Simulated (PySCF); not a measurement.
Lewis adducts of Ga(Cl)3. Gas-phase values, no solvent. One relaxed conformer stands for each flexible species; it need not be the lowest. Strings in code marks are SMILES.

All values below come from PBE-D3(BJ)/def2-TZVP // PBE-D3(BJ)/def2-SVP in PySCF. All candidates: neutral, multiplicity 1. Excitations are Tamm–Dancoff values on a coarser integration grid. The basis has no diffuse functions, so Rydberg states are missing or too high.

T1 excitation (TDA): 3.44 eV
HOMO–LUMO gap: 3.44 eV
S1 excitation (TDA): 3.45 eV

### Question
Which member has these values?
A. `[Cl][Ga]([Cl])[Cl]`
B. [Ga(Cl)3(O(CH3)2)]
C. [Ga(Cl)3(pyridine)]
D. `CN(C)C`

### Answer
C, [Ga(Cl)3(pyridine)]. The others give `[Cl][Ga]([Cl])[Cl]`: 4.71 eV, 4.87 eV, 5.03 eV; `CN(C)C`: 5.01 eV, 5.10 eV, 5.19 eV; [Ga(Cl)3(O(CH3)2)]: 5.22 eV, 5.37 eV, 5.51 eV
